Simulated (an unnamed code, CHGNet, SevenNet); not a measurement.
Cs2AgBiBr6 (Fm-3m, No. 225): formation enthalpy by level of theory

No measured value is used here.

```csv
level (code),value (eV/atom)
CHGNet 0.3.0,-1.480
SevenNet-0,-1.154
SevenNet-l3i5,-1.156
LDA (unnamed code),-1.120
PBE (unnamed code),-1.145
PBEsol (unnamed code),-1.124
PBE-D3(BJ) (unnamed code),-1.144
PBE-D4 (unnamed code),-1.117
```

Density-functional levels without +SOC have no spin–orbit coupling, which shifts binding energies of heavy elements. CHGNet 0.3.0: the energies of CHGNet 0.3.0 can hold anion corrections fitted to measured formation enthalpies. CHGNet 0.3.0, SevenNet-0, SevenNet-l3i5, LDA, PBE, PBEsol, PBE-D3(BJ), PBE-D4: bromine's reference phase, solid Br2, differs from the standard state of thermochemical tables, the liquid. All values are static 0 K energies, with no zero-point or thermal part. Each level is taken at its own relaxed cell. The PBE-D4 value rests on a relaxed geometry in which a distance lies near a switch of the dispersion term, which can move the cell. The unnamed code's density-functional and Hartree–Fock values are scalar-relativistic unless marked +SOC, with PAW data made under PBE.

Machine-learned potentials (CHGNet 0.3.0, SevenNet-0, SevenNet-l3i5) are trained on DFT data: a solid inside that data is no test of them.

The unnamed code is a quantum-chemistry and plane-wave program.
